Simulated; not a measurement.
**CH4F radical: a reaction over two bond lengths**

A grid of calculations on the system FH + CH₃, spin multiplicity 2, to see where the energy is lowest and how it rises around there.

Method: UKS PBE0-D4/def2-TZVP; program: unnamed code.

**1. Reference run: CH₄F radical, relaxed**

File input.yaml:

```yaml
crystal:
  periodic: [false, false, false]
  atoms:
    - { symbol: H, position_ang: [0.466431, -0.022537, -0.690628] }
    - { symbol: F, position_ang: [1.130279, -0.077081, -1.688159] }
    - { symbol: C, position_ang: [-0.310286, 0.020069, 0.462708] }
    - { symbol: H, position_ang: [0.357321, -0.474208, 1.186656] }
    - { symbol: H, position_ang: [-0.447938, 1.106378, 0.585945] }
    - { symbol: H, position_ang: [-1.195807, -0.552621, 0.143478] }
magnetization:
  spin_polarized: true
  initial_magnetization: 1
basis:
  gaussian: { orbitals: def2-TZVP }
hamiltonian:
  xc: pbe0
  dispersion: d4
output:
  forces: true
relax:
  f_tol: 0.02
  max_steps: 120
  constraints: [{ distance: [0, 2] }, { distance: [0, 1] }]
  escape_saddle: false
```

Run with:

```
$ dft run input.yaml --threads 1 --pin off --max-ram 2560MiB --backend cpu --events-out ev --progress --plain --runs-dir out
```

What it wrote:

```text
Warning: RAYON_NUM_THREADS=1 ignored (pool sized by the plan → 1); use --threads N
The last accepted step is kept in <dir> (removed where the run ends without a failure and the disk answers)
Engine: dft, aarch64-unknown-linux-gnu
Functional definition: PBE0
  parameter a = 0.25
  parameter kappa = 0.804
  parameter beta = 0.06672455060314922
  exchange = (1 - a)*pbe_x(kappa = kappa, mu = beta*pi^2/3) + a*exact_x
  correlation = pbe_c(beta = beta)
512 factors; their error is unknown
mean field evaluation 1: about -3811.5099 eV, gradient 2.6e1 eV
mean field evaluation 2: about -3811.3657 eV, gradient 2.9e1 eV
mean field evaluation 4: about -3814.2309 eV, gradient 1.7e0 eV
mean field evaluation 8: about -3814.2420 eV, gradient 6.0e-2 eV
mean field evaluation 16: about -3814.2471 eV, gradient 2.4e-5 eV
mean field -3814.24712784 eV, -140.1709965586 hartree, gradient 2.4e-5 eV, S^2 0.759284; 0 other end points of the search recorded, 0 dependent functions left out
the calculation of the forces begins
reference -3814.24714586 eV, -140.1709972206 hartree; 10, 9 occupied and 76, 77 virtual orbitals, 512 factors
relax step   1: F+E_penalty+E_count = -3814.27644174 eV  Δ(F+E_penalty+E_count) = +0.000e0 eV  max|allowed force component| = 5.547e-1 eV/Å  Δτ_max = 0.0000 Å  (29 SCF iters, accepted)
  distance H 0 - C 2 held at 1.391146 Å   reaction = +7.2868e-2 eV/Å
  distance H 0 - F 1 held at 1.199474 Å   reaction = +2.5293e0 eV/Å
these checks for a lower state are left out or cut short: starts, cluster_reference, orbital_swaps, neighbouring_geometries, increment
512 factors; their error is unknown
mean field -3814.26213947 eV, -140.1715482259 hartree, gradient 1.7e-5 eV, S^2 0.759256; 0 other end points of the search recorded, 0 dependent functions left out
the calculation of the forces begins
reference -3814.26215747 eV, -140.1715488873 hartree; 10, 9 occupied and 76, 77 virtual orbitals, 512 factors
relax step   2: F+E_penalty+E_count = -3814.29146690 eV  Δ(F+E_penalty+E_count) = -1.503e-2 eV  max|allowed force component| = 1.635e-1 eV/Å  Δτ_max = 0.0135 Å  (34 SCF iters, accepted)
  distance H 0 - C 2 held at 1.391146 Å   reaction = +2.7689e-1 eV/Å
  distance H 0 - F 1 held at 1.199474 Å   reaction = +2.6755e0 eV/Å
these checks for a lower state are left out or cut short: starts, cluster_reference, orbital_swaps, neighbouring_geometries, increment
512 factors; their error is unknown
mean field -3814.26332519 eV, -140.1715918003 hartree, gradient 1.7e-5 eV, S^2 0.759237; 0 other end points of the search recorded, 0 dependent functions left out
the calculation of the forces begins
reference -3814.26334319 eV, -140.1715924615 hartree; 10, 9 occupied and 76, 77 virtual orbitals, 512 factors
relax step   3: F+E_penalty+E_count = -3814.29264431 eV  Δ(F+E_penalty+E_count) = -1.177e-3 eV  max|allowed force component| = 1.221e-2 eV/Å  Δτ_max = 0.0051 Å  (35 SCF iters, accepted)
  distance H 0 - C 2 held at 1.391146 Å   reaction = +3.3074e-1 eV/Å
  distance H 0 - F 1 held at 1.199474 Å   reaction = +2.7026e0 eV/Å
512 factors; their error is unknown
mean field evaluation 32: about -3814.2586 eV, gradient 1.9e-1 eV
mean field -3814.26332519 eV, -140.1715918003 hartree, gradient 2.7e-5 eV, S^2 0.759237; 1 other end points of the search recorded, 0 dependent functions left out
the calculation of the forces begins
reference -3814.26334319 eV, -140.1715924615 hartree; 10, 9 occupied and 76, 77 virtual orbitals, 512 factors
Total energy: -3814.29266230 eV, -140.1726699192 hartree
Atom 0 at     0.460571    -0.024254    -0.683208 Å, force     1.311387    -0.107633    -1.970568 eV/Å
Atom 1 at     1.125729    -0.074774    -1.680078 Å, force    -1.499236     0.116410     2.248524 eV/Å
Atom 2 at    -0.315578     0.020139     0.470443 Å, force     0.183775    -0.008576    -0.271890 eV/Å
Atom 3 at     0.352032    -0.467757     1.171792 Å, force     0.010470    -0.005720     0.004353 eV/Å
Atom 4 at    -0.441686     1.091731     0.577755 Å, force     0.001277     0.012214    -0.002756 eV/Å
Atom 5 at    -1.181069    -0.545085     0.143296 Å, force    -0.007674    -0.006695    -0.007662 eV/Å
Dipole moment:    -0.403528     0.027565     0.602743 e Å
```

It took 6.3 s on 1 thread of Arm Neoverse V2, shared host; peak memory 0.13 GiB.

Along the way:

```tsv
step	energy from step 1 (eV)	largest force component (eV/Å)
1	0.0000	0.5547
2	-0.0150	0.1635
3	-0.0162	0.0122
```

Close pairs (by a distance rule), those that changed most:

```tsv
bond	before (Å)	after (Å)	change (Å)
C3–H4	1.102	1.084	-0.018
C3–H5	1.102	1.084	-0.018
C3–H6	1.102	1.084	-0.018
```

**2. Setting up the map**

The axes are (1) distance H1–C3 (bond that forms): 13 values from 0.963 to 2.463 Å; (2) distance H1–F2 (bond that breaks): 13 values from 0.819 to 2.019 Å.

Relaxed at each point: all other coordinates. Energies count from a guessed transition structure relaxed with its forming and breaking bonds held. Points are written as (first, second).

Below, 3 of the grid's runs; all are launched alike.

**3. Point (2.010 Å, 0.947 Å)**

File input.yaml:

```yaml
crystal:
  periodic: [false, false, false]
  atoms:
    - { symbol: H, position_ang: [0.656064, -0.040871, -0.97735] }
    - { symbol: F, position_ang: [1.183542, -0.073725, -1.763159] }
    - { symbol: C, position_ang: [-0.463518, 0.028873, 0.690515] }
    - { symbol: H, position_ang: [0.327665, -0.472396, 1.232189] }
    - { symbol: H, position_ang: [-0.475381, 1.108904, 0.626927] }
    - { symbol: H, position_ang: [-1.228371, -0.550787, 0.190872] }
magnetization:
  spin_polarized: true
  initial_magnetization: 1
basis:
  gaussian: { orbitals: def2-TZVP }
hamiltonian:
  xc: pbe0
  dispersion: d4
output:
  forces: true
relax:
  f_tol: 0.02
  max_steps: 50
  escape_saddle: false
  constraints: [{ distance: [0, 2] }, { distance: [0, 1] }]
```

Run with:

```
$ dft run input.yaml --threads 1 --pin off --max-ram 2560MiB --backend cpu --events-out ev --progress --plain --runs-dir out
```

What it wrote:

```text
Warning: RAYON_NUM_THREADS=1 ignored (pool sized by the plan → 1); use --threads N
[... 8 set-up lines as earlier in the session ...]
512 factors; their error is unknown
mean field evaluation 1: about -3811.6769 eV, gradient 3.0e1 eV
mean field evaluation 2: about -3811.0127 eV, gradient 3.5e1 eV
mean field evaluation 4: about -3814.9226 eV, gradient 1.0e0 eV
mean field evaluation 8: about -3814.9332 eV, gradient 2.2e-1 eV
mean field evaluation 16: about -3814.9334 eV, gradient 8.5e-6 eV
mean field -3814.93337389 eV, -140.1962156356 hartree, gradient 8.5e-6 eV, S^2 0.754593; 0 other end points of the search recorded, 0 dependent functions left out
the calculation of the forces begins
reference -3814.93339345 eV, -140.1962163546 hartree; 10, 9 occupied and 76, 77 virtual orbitals, 512 factors
relax step   1: F+E_penalty+E_count = -3814.96201349 eV  Δ(F+E_penalty+E_count) = +0.000e0 eV  max|allowed force component| = 9.584e-2 eV/Å  Δτ_max = 0.0000 Å  (29 SCF iters, accepted)
  distance H 0 - C 2 held at 2.010000 Å   reaction = +1.8776e-1 eV/Å
  distance H 0 - F 1 held at 0.947000 Å   reaction = +8.3189e-1 eV/Å
these checks for a lower state are left out or cut short: starts, cluster_reference, orbital_swaps, neighbouring_geometries, increment
512 factors; their error is unknown
mean field -3814.48547922 eV, -140.1797558102 hartree, gradient 8.6e-6 eV, S^2 0.753570; 0 other end points of the search recorded, 0 dependent functions left out
the calculation of the forces begins
reference -3814.48549939 eV, -140.1797565514 hartree; 10, 9 occupied and 76, 77 virtual orbitals, 512 factors
relax step   2: F+E_penalty+E_count = -3814.51304853 eV  Δ(F+E_penalty+E_count) = +4.490e-1 eV  max|allowed force component| = 1.749e0 eV/Å  Δτ_max = 0.1950 Å  (38 SCF iters, rejected (line search))
  distance H 0 - C 2 held at 2.010000 Å   reaction = -2.4255e0 eV/Å
  distance H 0 - F 1 held at 0.947000 Å   reaction = -4.8952e-1 eV/Å
these checks for a lower state are left out or cut short: starts, cluster_reference, orbital_swaps, neighbouring_geometries, increment
512 factors; their error is unknown
mean field evaluation 32: about -3814.9076 eV, gradient 2.1e-5 eV
mean field -3814.90762555 eV, -140.1952694019 hartree, gradient 2.1e-5 eV, S^2 0.754081; 0 other end points of the search recorded, 0 dependent functions left out
the calculation of the forces begins
reference -3814.90764530 eV, -140.1952701276 hartree; 10, 9 occupied and 76, 77 virtual orbitals, 512 factors
relax step   3: F+E_penalty+E_count = -3814.93570938 eV  Δ(F+E_penalty+E_count) = +2.630e-2 eV  max|allowed force component| = 4.758e-1 eV/Å  Δτ_max = 0.0951 Å  (32 SCF iters, rejected (line search))
  distance H 0 - C 2 held at 2.010000 Å   reaction = -4.8986e-1 eV/Å
  distance H 0 - F 1 held at 0.947000 Å   reaction = +4.2276e-1 eV/Å
these checks for a lower state are left out or cut short: starts, cluster_reference, orbital_swaps, neighbouring_geometries, increment
512 factors; their error is unknown
mean field -3814.94541829 eV, -140.1966582593 hartree, gradient 1.7e-5 eV, S^2 0.754380; 0 other end points of the search recorded, 0 dependent functions left out
the calculation of the forces begins
reference -3814.94543800 eV, -140.1966589835 hartree; 10, 9 occupied and 76, 77 virtual orbitals, 512 factors
relax step   4: F+E_penalty+E_count = -3814.97384055 eV  Δ(F+E_penalty+E_count) = -1.183e-2 eV  max|allowed force component| = 1.812e-1 eV/Å  Δτ_max = 0.0475 Å  (29 SCF iters, accepted)
  distance H 0 - C 2 held at 2.010000 Å   reaction = +5.0031e-2 eV/Å
  distance H 0 - F 1 held at 0.947000 Å   reaction = +7.2270e-1 eV/Å
these checks for a lower state are left out or cut short: starts, cluster_reference, orbital_swaps, neighbouring_geometries, increment
512 factors; their error is unknown
mean field -3814.94715067 eV, -140.1967219231 hartree, gradient 5.5e-6 eV, S^2 0.754399; 0 other end points of the search recorded, 0 dependent functions left out
the calculation of the forces begins
reference -3814.94717039 eV, -140.1967226476 hartree; 10, 9 occupied and 76, 77 virtual orbitals, 512 factors
relax step   5: F+E_penalty+E_count = -3814.97553903 eV  Δ(F+E_penalty+E_count) = -1.698e-3 eV  max|allowed force component| = 1.062e-2 eV/Å  Δτ_max = 0.0172 Å  (31 SCF iters, accepted)
  distance H 0 - C 2 held at 2.010000 Å   reaction = +5.2969e-3 eV/Å
  distance H 0 - F 1 held at 0.947000 Å   reaction = +6.9462e-1 eV/Å
512 factors; their error is unknown
mean field evaluation 64: about -3814.9472 eV, gradient 4.0e-5 eV
mean field -3814.94715067 eV, -140.1967219231 hartree, gradient 4.2e-5 eV, S^2 0.754399; 1 other end points of the search recorded, 0 dependent functions left out
the calculation of the forces begins
reference -3814.94717039 eV, -140.1967226476 hartree; 10, 9 occupied and 76, 77 virtual orbitals, 512 factors
Total energy: -3814.97555875 eV, -140.1977659006 hartree
Atom 0 at     0.677747    -0.041364    -1.012882 Å, force     0.385924    -0.025611    -0.568998 eV/Å
Atom 1 at     1.207343    -0.075582    -1.797206 Å, force    -0.389807     0.025540     0.575963 eV/Å
Atom 2 at    -0.440152     0.027298     0.656156 Å, force     0.001369     0.000425    -0.003882 eV/Å
Atom 3 at     0.302463    -0.469846     1.265993 Å, force    -0.005434     0.004023    -0.005898 eV/Å
Atom 4 at    -0.498059     1.107706     0.661496 Å, force     0.000159    -0.010621    -0.000801 eV/Å
Atom 5 at    -1.249341    -0.548215     0.226437 Å, force     0.007789     0.006245     0.003615 eV/Å
Dipole moment:    -0.322496     0.020515     0.478826 e Å
```

It took 9.5 s on 1 thread of Arm Neoverse V2, shared host; peak memory 0.13 GiB.

Energy on the map's scale: −66 kJ/mol.

**4. Point (1.123 Å, 0.873 Å)**

File input.yaml:

```yaml
crystal:
  periodic: [false, false, false]
  atoms:
    - { symbol: H, position_ang: [0.409584, -0.025455, -0.610108] }
    - { symbol: F, position_ang: [0.895816, -0.05581, -1.334529] }
    - { symbol: C, position_ang: [-0.21596, 0.013449, 0.321724] }
    - { symbol: H, position_ang: [0.400975, -0.464189, 1.074277] }
    - { symbol: H, position_ang: [-0.379397, 1.072371, 0.48622] }
    - { symbol: H, position_ang: [-1.111018, -0.540364, 0.062413] }
magnetization:
  spin_polarized: true
  initial_magnetization: 1
basis:
  gaussian: { orbitals: def2-TZVP }
hamiltonian:
  xc: pbe0
  dispersion: d4
output:
  forces: true
relax:
  f_tol: 0.02
  max_steps: 50
  escape_saddle: false
  constraints: [{ distance: [0, 2] }, { distance: [0, 1] }]
```

Run with:

```
$ dft run input.yaml --threads 1 --pin off --max-ram 2560MiB --backend cpu --events-out ev --progress --plain --runs-dir out
```

What it wrote:

```text
Warning: RAYON_NUM_THREADS=1 ignored (pool sized by the plan → 1); use --threads N
[... 8 set-up lines as earlier in the session ...]
512 factors; their error is unknown
mean field evaluation 1: about -3809.2726 eV, gradient 3.0e1 eV
mean field evaluation 2: about -3809.4220 eV, gradient 2.9e1 eV
mean field evaluation 4: about -3812.8177 eV, gradient 1.5e0 eV
mean field evaluation 8: about -3812.8296 eV, gradient 6.2e-2 eV
mean field evaluation 16: about -3812.8370 eV, gradient 1.1e-5 eV
mean field -3812.83701961 eV, -140.1191760371 hartree, gradient 1.1e-5 eV, S^2 0.754303; 0 other end points of the search recorded, 0 dependent functions left out
the calculation of the forces begins
reference -3812.83703795 eV, -140.1191767109 hartree; 10, 9 occupied and 76, 77 virtual orbitals, 512 factors
relax step   1: F+E_penalty+E_count = -3812.86654748 eV  Δ(F+E_penalty+E_count) = +0.000e0 eV  max|allowed force component| = 1.211e-1 eV/Å  Δτ_max = 0.0000 Å  (27 SCF iters, accepted)
  distance H 0 - C 2 held at 1.123000 Å   reaction = -8.4578e0 eV/Å
  distance H 0 - F 1 held at 0.873000 Å   reaction = -1.1477e1 eV/Å
these checks for a lower state are left out or cut short: starts, cluster_reference, orbital_swaps, neighbouring_geometries, increment
512 factors; their error is unknown
mean field -3812.84166347 eV, -140.1193466955 hartree, gradient 2.7e-5 eV, S^2 0.754372; 0 other end points of the search recorded, 0 dependent functions left out
the calculation of the forces begins
reference -3812.84168182 eV, -140.1193473700 hartree; 10, 9 occupied and 76, 77 virtual orbitals, 512 factors
relax step   2: F+E_penalty+E_count = -3812.87120640 eV  Δ(F+E_penalty+E_count) = -4.659e-3 eV  max|allowed force component| = 4.655e-2 eV/Å  Δτ_max = 0.0099 Å  (32 SCF iters, accepted)
  distance H 0 - C 2 held at 1.123000 Å   reaction = -8.4131e0 eV/Å
  distance H 0 - F 1 held at 0.873000 Å   reaction = -1.1416e1 eV/Å
these checks for a lower state are left out or cut short: starts, cluster_reference, orbital_swaps, neighbouring_geometries, increment
512 factors; their error is unknown
mean field -3812.84290775 eV, -140.1193924221 hartree, gradient 1.1e-5 eV, S^2 0.754429; 0 other end points of the search recorded, 0 dependent functions left out
the calculation of the forces begins
reference -3812.84292612 eV, -140.1193930972 hartree; 10, 9 occupied and 76, 77 virtual orbitals, 512 factors
relax step   3: F+E_penalty+E_count = -3812.87246410 eV  Δ(F+E_penalty+E_count) = -1.258e-3 eV  max|allowed force component| = 5.839e-3 eV/Å  Δτ_max = 0.0081 Å  (33 SCF iters, accepted)
  distance H 0 - C 2 held at 1.123000 Å   reaction = -8.3564e0 eV/Å
  distance H 0 - F 1 held at 0.873000 Å   reaction = -1.1352e1 eV/Å
512 factors; their error is unknown
mean field evaluation 32: about -3812.8309 eV, gradient 2.0e-1 eV
mean field -3812.84290775 eV, -140.1193924221 hartree, gradient 3.1e-5 eV, S^2 0.754429; 1 other end points of the search recorded, 0 dependent functions left out
the calculation of the forces begins
reference -3812.84292612 eV, -140.1193930972 hartree; 10, 9 occupied and 76, 77 virtual orbitals, 512 factors
Total energy: -3812.87248247 eV, -140.1204792731 hartree
Atom 0 at     0.400696    -0.024926    -0.596891 Å, force    -1.669200     0.104405     2.486520 eV/Å
Atom 1 at     0.886976    -0.055243    -1.321281 Å, force     6.322481    -0.394072    -9.418204 eV/Å
Atom 2 at    -0.224849     0.014003     0.334939 Å, force    -4.655486     0.289823     6.934973 eV/Å
Atom 3 at     0.415644    -0.468417     1.065042 Å, force    -0.003454     0.002633    -0.004054 eV/Å
Atom 4 at    -0.370649     1.079749     0.472581 Å, force     0.000822    -0.005839    -0.000786 eV/Å
Atom 5 at    -1.107818    -0.545163     0.045607 Å, force     0.004837     0.003050     0.001552 eV/Å
Dipole moment:    -0.249462     0.015542     0.371612 e Å
```

Wall time 6.4 s (1 thread of Arm Neoverse V2, shared host); peak memory 0.13 GiB.

Step by step:

```tsv
step	energy from step 1 (eV)	largest force component (eV/Å)
1	0.0000	0.1211
2	-0.0047	0.0465
3	-0.0059	0.0058
```

Distances of close pairs at the start and the end, largest changes first:

```tsv
bond	before (Å)	after (Å)	change (Å)
C3–H6	1.084	1.084	+0.000
C3–H5	1.084	1.084	+0.000
C3–H4	1.084	1.084	+0.000
H1–F2	0.873	0.873	+0.000
H1–C3	1.123	1.123	+0.000
```

Energy on the map's scale: 137 kJ/mol.

(Continued in part 2 of 2.)
